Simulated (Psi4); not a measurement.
# AlH3 (SMILES [AlH3]) at BP86/pcseg-0 (sweep point 1)

What is the vertical electron affinity of AlH3 at BP86/pcseg-0 (sweep point 1)? Input form: a Python script.

The calculation is run with Psi4 1.11.

## (1) The system as given

AlH3: 4 atoms, total charge 0, spin state singlet. SMILES: `[AlH3]`. The shape is that of a PBE0-D4/def2-TZVP optimisation.

Bond lengths: Al1–H2 1.586 Å, Al1–H3 1.586 Å, Al1–H4 1.586 Å. Angles: H2–Al1–H3 120.0°, H2–Al1–H4 120.0°, H3–Al1–H4 120.0°.

## (2) A single-point energy at BP86/pcseg-0 (sweep point 1)

run.py reads:

```python
import psi4

psi4.set_memory('1600 MB')
psi4.set_num_threads(1)
psi4.set_output_file('output.dat', False)

m = psi4.geometry("""
0 1
Al     0.013700    -0.014800    -0.005100
H      0.633200     0.670900     1.283600
H     -1.340800    -0.832000     0.105100
H      0.749400     0.115700    -1.403900
units angstrom
symmetry c1
""")

options = {'puream': True, 'scf_type': 'pk', 'dft_radial_points': 99, 'dft_spherical_points': 590}
psi4.set_options(options)

e = psi4.energy("bp86/pcseg-0")
print(f'bp86/pcseg-0 energy: {e:.10f} Eh')
```

Started as:

```
$ python run.py
```

output.dat:

```text
Psi4 1.11 release

   => Loading Basis Set <=

    Name: PCSEG-0
    Role: ORBITAL
    Keyword: BASIS

         ---------------------------------------------------------
                                   SCF
                              RKS Reference
                        1 Threads,   1525 MiB Core
         ---------------------------------------------------------

  ==> Geometry <==

    Molecular point group: c1
    Full point group: C1

    Geometry (in Angstrom), charge = 0, multiplicity = 1:

       Center              X                  Y                   Z               Mass
    ------------   -----------------  -----------------  -----------------  -----------------
         AL          -0.000023511988     0.000033588554    -0.000003358855    26.981538530000
         H            0.619476488012     0.685733588554     1.288696641145     1.007825032230
         H           -1.354523511988    -0.817166411446     0.110196641145     1.007825032230
         H            0.735676488012     0.130533588554    -1.398803358855     1.007825032230

  Running in c1 symmetry.

  Rotational constants: A =      4.43438  B =      4.43420  C =      2.21715 [cm^-1]
  Rotational constants: A = 132939.30202  B = 132934.09030  C =  66468.35585 [MHz]
  Nuclear repulsion =   13.592190814956911

  Charge       = 0
  Multiplicity = 1
  Electrons    = 16
  Nalpha       = 8
  Nbeta        = 8

  ==> Algorithm <==

  SCF Algorithm Type is PK.
  DIIS enabled.
  MOM disabled.
  Fractional occupation disabled.
  Guess Type is SAD.
  Energy threshold   = 1.00e-06
  Density threshold  = 1.00e-06
  Integral threshold = 1.00e-12

  ==> Primary Basis <==

  Basis Set: PCSEG-0
    Blend: PCSEG-0
    Number of shells: 13
    Number of basis functions: 19
    Number of Cartesian functions: 19
    Spherical Harmonics?: true
    Max angular momentum: 1

  ==> DFT Potential <==

   => LibXC <=

    Version 7.1.2

   => Composite Functional: BP86 <=

    BP86 GGA Exchange-Correlation Functional

    Deriv               =              1
    GGA                 =           TRUE
    Meta                =          FALSE

    Exchange Hybrid     =          FALSE
    MP2 Hybrid          =          FALSE

   => Exchange Functionals <=

    1.0000     XC_GGA_X_B88

   => Correlation Functionals <=

    1.0000     XC_GGA_C_P86

   => LibXC Density Thresholds  <==

    XC_GGA_C_P86:  1.00E-15
    XC_GGA_X_B88:  1.00E-15

   => Molecular Quadrature <=

    Radial Scheme          =       TREUTLER
    Pruning Scheme         =           NONE
    Nuclear Scheme         =       TREUTLER

    Blocking Scheme        =         OCTREE
    BS radius alpha        =              1
    Pruning alpha          =              1
    Radial Points          =             99
    Spherical Points       =            590
    Total Points           =         224040
    Total Blocks           =           1656
    Max Points             =            256
    Max Functions          =             19
    Weights Tolerance      =       1.00E-15

  ==> Integral Setup <==

  Using in-core PK algorithm.
   Calculation information:
      Number of atoms:                   4
      Number of AO shells:              13
      Number of primitives:             24
      Number of atomic orbitals:        19
      Number of basis functions:        19

      Integral cutoff                 1.00e-12
      Number of threads:                 1

  Performing in-core PK
  Using 36290 doubles for integral storage.
  We computed 4186 shell quartets total.
  Whereas there are 4186 unique shell quartets.

  ==> DiskJK: Disk-Based J/K Matrices <==

    J tasked:                  Yes
    K tasked:                   No
    wK tasked:                  No
    Memory [MiB]:             1027
    Schwarz Cutoff:          1E-12

  Cached 100.0% of DFT collocation blocks in 0.114 [GiB].

  Minimum eigenvalue in the overlap matrix is 5.8821141920E-02.
  Reciprocal condition number of the overlap matrix is 1.7283571376E-02.
    Using symmetric orthogonalization.

  ==> Pre-Iterations <==

  SCF Guess: Superposition of Atomic Densities via on-the-fly atomic UHF (no occupation information).

   -------------------------
    Irrep   Nso     Nmo
   -------------------------
     A         19      19
   -------------------------
    Total      19      19
   -------------------------

  ==> Iterations <==

                        Total Energy        Delta E     RMS |[F,P]|

   @RKS iter SAD:  -243.58275128105143   -2.43583e+02   0.00000e+00
   @RKS iter   1:  -243.89349382218657   -3.10743e-01   9.48613e-03 DIIS/ADIIS
   @RKS iter   2:  -243.91815675719775   -2.46629e-02   3.39235e-03 DIIS/ADIIS
   @RKS iter   3:  -243.92177229069506   -3.61553e-03   3.30238e-04 DIIS/ADIIS
   @RKS iter   4:  -243.92180853765439   -3.62470e-05   4.42324e-05 DIIS
   @RKS iter   5:  -243.92180880227178   -2.64617e-07   2.25899e-06 DIIS
   @RKS iter   6:  -243.92180880411121   -1.83942e-09   3.26948e-07 DIIS
  Energy and wave function converged.

  ==> Post-Iterations <==

   Electrons on quadrature grid:
      Ntotal   =   15.9999999791 ; deviation = -2.093e-08

    Orbital Energies [Eh]
    ---------------------

    Doubly Occupied:

       1A    -55.412169     2A     -3.905906     3A     -2.578423
       4A     -2.569372     5A     -2.569372     6A     -0.396384
       7A     -0.283790     8A     -0.283781

    Virtual:

       9A     -0.104924    10A      0.021312    11A      0.046495
      12A      0.046509    13A      0.096746    14A      0.444635
      15A      0.444653    16A      0.513314    17A      0.704029
      18A      0.745411    19A      0.745435

    Final Occupation by Irrep:
              A
    DOCC [     8 ]
    NA   [     8 ]
    NB   [     8 ]

  @RKS Final Energy:  -243.92180880411121

   => Energetics <=

    Nuclear Repulsion Energy =             13.5921908149569113
    One-Electron Energy =                -365.0167867797792951
    Two-Electron Energy =                 127.1880329947451997
    DFT Exchange-Correlation Energy =     -19.6852458340339886
    Empirical Dispersion Energy =           0.0000000000000000
    VV10 Nonlocal Energy =                  0.0000000000000000
    Total Energy =                       -243.9218088041112082

Computation Completed

Properties will be evaluated at   0.000000,   0.000000,   0.000000 [a0]

Properties computed using the SCF density matrix

 Multipole Moments:

 ------------------------------------------------------------------------------------
     Multipole            Electronic (a.u.)      Nuclear  (a.u.)        Total (a.u.)
 ------------------------------------------------------------------------------------

 L = 1.  Multiply by 2.5417464519 to convert [e a0] to [Debye]
 Dipole X            :         -0.0010635            0.0006119           -0.0004516
 Dipole Y            :          0.0015119           -0.0008742            0.0006377
 Dipole Z            :         -0.0001414            0.0000874           -0.0000540
 Magnitude           :                                                    0.0007833

 ------------------------------------------------------------------------------------

	total time  =          3 seconds =       0.05 minutes
```

On the terminal:

```text
bp86/pcseg-0 energy: -243.9218088041 Eh
```

It took 4.5 s on 1 thread of Intel Xeon Platinum 8259CL at 2.50GHz (Skylake/Cascade Lake), shared host; peak memory 0.33 GiB.

## (3) The doublet anion, same level

run.py reads:

```python
import psi4

psi4.set_memory(1600000000)
psi4.set_num_threads(1)
psi4.set_output_file('run.log', False)

geom = psi4.geometry("""
-1 2
Al     0.013700    -0.014800    -0.005100
H      0.633200     0.670900     1.283600
H     -1.340800    -0.832000     0.105100
H      0.749400     0.115700    -1.403900
symmetry c1
""")

options = {'basis': 'pcseg-0', 'reference': 'uks', 'puream': True, 'scf_type': 'pk', 'dft_radial_points': 99, 'dft_spherical_points': 590, 'maxiter': 100}
psi4.set_options(options)

E, wfn = psi4.energy("bp86", return_wfn=True)
print(f'bp86 energy: {E:.10f} Eh')
```

Started as:

```
$ python run.py
```

run.log:

```text
[...]
  Running in c1 symmetry.
[...]
  Nuclear repulsion =   13.592190814956911
[...]
  Multiplicity = 2
[...]
  Nalpha       = 9
  Nbeta        = 8
[...]
    Number of basis functions: 19
[...]
   @UKS iter   1:  -243.86542417201349   -2.82673e-01   1.39283e-02 ADIIS/DIIS
[...]
   @UKS iter   7:  -243.93043367129792   -5.39438e-09   7.89389e-08 DIIS
[...]
   @S^2 Observed:                7.537693515E-01
[...]
    Orbital Energies [Eh]
    ---------------------
    Alpha Occupied:
       1A    -55.132974     2A     -3.627030     3A     -2.295489
       4A     -2.292852     5A     -2.292852     6A     -0.157773
       7A     -0.053053     8A     -0.053044     9A      0.098524
    Alpha Virtual:
      10A      0.219916    11A      0.250745    12A      0.250757
      13A      0.293068    14A      0.673247    15A      0.673267
      16A      0.747349    17A      0.914114    18A      0.974442
      19A      0.974470
    Beta Occupied:
[...]
  @UKS Final Energy:  -243.93043367129792
   => Energetics <=
    Nuclear Repulsion Energy =             13.5921908149569113
    One-Electron Energy =                -369.2027350272039143
    Two-Electron Energy =                 131.5764989146389894
    DFT Exchange-Correlation Energy =     -19.8963883736898985
    Empirical Dispersion Energy =           0.0000000000000000
    VV10 Nonlocal Energy =                  0.0000000000000000
    Total Energy =                       -243.9304336712979193
[...]
 Multipole Moments:
 ------------------------------------------------------------------------------------
     Multipole            Electronic (a.u.)      Nuclear  (a.u.)        Total (a.u.)
 ------------------------------------------------------------------------------------
 L = 1.  Multiply by 2.5417464519 to convert [e a0] to [Debye]
 Dipole X            :         -0.0005329            0.0006119            0.0000790
 Dipole Y            :          0.0006290           -0.0008742           -0.0002451
 Dipole Z            :          0.0000818            0.0000874            0.0001693
 Magnitude           :                                                    0.0003082
[...]
```

On the terminal:

```text
bp86 energy: -243.9304336713 Eh
```

It took 6 s on 1 thread of Intel Xeon Platinum 8259CL at 2.50GHz (Skylake/Cascade Lake), shared host; peak memory 0.33 GiB.

## (4) Summary of results

Level: BP86/pcseg-0 (sweep point 1).

| quantity | value |
| --- | --- |
| singlet AlH3: total energy | -243.92181 Eh |
| singlet AlH3: dipole moment | 0.00 D |
| singlet AlH3: HOMO energy | -7.72 eV |
| singlet AlH3: LUMO energy | -2.86 eV |
| singlet AlH3: HOMO–LUMO gap | 4.87 eV |
| doublet anion: total energy | -243.93043 Eh |
| doublet anion: HOMO energy (highest over α and β) | 2.68 eV |
| doublet anion: LUMO energy (lowest over α and β) | 4.10 eV |
| doublet anion: ⟨S²⟩ | 0.754 |
| vertical electron affinity (to the doublet anion) | 0.235 eV |

**Reading.** At fixed nuclei the extra electron is bound by 0.23 eV (22.6 kJ/mol). The basis has no diffuse functions, so the error can be as large as this value. The HOMO (doublet anion) lies at positive energy, 2.68 eV, as semi-local functionals often give for anions; only total energies tell whether the electron is bound.
